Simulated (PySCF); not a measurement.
What does the GFN2-xTB structure of `[O-]C(/C=C\C)=O` look like in three dimensions? (Charge -1.)

Z-matrix in Å and degrees, rows numbered from 1:
```
C 
C   1  1.4958
C   2  1.3249  1  124.74
C   3  1.5479  2  128.14  1    -4.53
O   4  1.2433  3  113.40  2  -155.47
O   4  1.2431  3  118.45  2    24.31
H   1  1.0934  2  110.72  3   117.92
H   1  1.0874  2  108.12  3    -2.72
H   1  1.0928  2  110.61  3  -122.59
H   2  1.0945  1  114.97  3  -179.72
H   3  1.0866  2  119.27  1  -178.90
```

C3 (alkene CH carbon) is planar (angles 128.1°, 119.3° and 112.4°, sum 359.8°, 0.03 Å off the plane of its three neighbours). C4 (carboxylate carbon) is planar (angles 128.1°, 118.4° and 113.4°, sum 360.0°, 0.00 Å off the plane of its three neighbours). Of the pairs four or more bonds apart, O6···H8 is among the closest relative to their van der Waals radii: 2.08 Å, 77 % of the sum of Bondi's values. C2 (alkene CH carbon) is planar (angles 124.7°, 120.3° and 115.0°, sum 360.0°, 0.00 Å off the plane of its three neighbours).

Computed geometry: GFN2-xTB, gas phase.

Point group: C1 (no symmetry element, even within 0.4 Å). No frequency check.

Cost: the TDDFT PBE0/def2-SVPD run behind this (11 atoms in its input) took 55 s of wall time on one thread of Intel Xeon at 2.5 GHz, with a peak memory of 0.69 GiB. The host was shared with other jobs.
